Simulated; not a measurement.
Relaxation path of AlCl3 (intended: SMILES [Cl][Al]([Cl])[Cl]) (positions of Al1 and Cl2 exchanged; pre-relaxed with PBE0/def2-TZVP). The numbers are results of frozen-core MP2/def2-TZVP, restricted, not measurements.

```xyz
4

Al    -1.0428    -1.8233     0.3633
Cl     0.3625     0.9737    -0.2628
Cl    -0.3328     2.6103    -1.1658
Cl     1.0130    -1.7605     1.0653
```
Charge 0, spin multiplicity 1.

Energy above the end point at the optimiser's evaluations (trial steps that it rejected included):

(evaluation, kcal/mol): (1, 0.23); (2, 0.05); (3, 0.02); (4, 0.01); (5, 0.01); (6, 0.00); (7, 0.00); (8, 0.00)

Distances along the way (Å):

| evaluation | Cl2–Cl4 | Al1–Cl2 | Al1–Cl3 | Cl2–Cl3 |
|---|---|---|---|---|
| 1 | 3.11 | 3.19 | 4.74 | 1.99 |
| 2 | 3.31 | 3.41 | 4.97 | 2.00 |
| 3 | 3.25 | 3.40 | 4.93 | 2.00 |
| 5 | 3.26 | 3.46 | 5.00 | 2.00 |
| 6 | 3.25 | 3.49 | 5.06 | 1.99 |
| 8 | 3.24 | 3.50 | 5.09 | 2.00 |

Outcome: it ends as a complex of AlCl + Cl2 (closest contact Cl2···Cl4 3.2 Å), SMILES ClCl.[Al][Cl]; minimum of the loosely bound pieces (Cs). Distances between the pieces and their soft modes are only loosely converged. Another start of this set ends 134.1 kcal/mol lower at this level (the intended structure, SMILES [Cl][Al]([Cl])[Cl]; D3h).
